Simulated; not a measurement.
Input file:

```yaml
crystal:
  periodic: [false, false, false]
  atoms:
    - {symbol: B, position_ang: [0.000000, -0.003039, 1.482770]}
    - {symbol: Al, position_ang: [0.000000, -0.003039, -0.757681]}
    - {symbol: H, position_ang: [0.000000, 1.121957, 2.229016]}
    - {symbol: H, position_ang: [0.000000, -1.008019, 2.149406]}
basis:
  gaussian: {orbitals: 6-31G, fitting: {mean_field: def2-universal-jkfit}}
magnetization: {spin_polarized: false}
correlation: {method: mp2, electrons: all}
output: {forces: true}
```

```sh
$ dft run in.yaml --threads 1 --pin off --events-out ev --progress --plain --max-ram 1536MiB
```

Output:

```
239 factors; integrals over basis functions are off by at most 8.5e-2 eV
mean field evaluation 1: about -7282.2950 eV, gradient 8.7e0 eV
mean field evaluation 2: about -7282.7821 eV, gradient 2.8e0 eV
mean field evaluation 4: about -7282.8466 eV, gradient 1.2e-1 eV
mean field evaluation 8: about -7264.6617 eV, gradient 1.8e1 eV
mean field evaluation 16: about -7281.0314 eV, gradient 3.9e0 eV
mean field -7282.84672044 eV, -267.6396804852 hartree, gradient 1.1e-6 eV, S^2 0.000000; 3 other end points of the search recorded, 0 dependent functions left out; unrestricted orbitals would lower it
reference -7282.84672044 eV, -267.6396804852 hartree; 10, 10 occupied and 16, 16 virtual orbitals, 239 factors
second order -2.22399180 eV of doubles, -0.00000000 eV of singles
the calculation of the forces begins
Total energy: -7285.07071224 eV, -267.7214106765 hartree
Atom 0 at     0.000000    -0.003039     1.482770 Å, force    -0.000000     1.849191     1.495624 eV/Å
Atom 1 at     0.000000    -0.003039    -0.757681 Å, force     0.000000     0.043807    -0.300056 eV/Å
Atom 2 at     0.000000     1.121957     2.229016 Å, force     0.000000    -1.870559    -1.272562 eV/Å
Atom 3 at     0.000000    -1.008019     2.149406 Å, force    -0.000000    -0.022440     0.076994 eV/Å
Dipole moment:     0.000000    -0.036974     0.106186 e Å
```

Forces (eV/Å):
```
B    0.000  1.849  1.496
Al   0.000  0.044 -0.300
H    0.000 -1.871 -1.273
H    0.000 -0.022  0.077
```

Ran on 1 thread of Intel Xeon, shared host: 0.22 s wall, 0.09 GiB peak host memory.
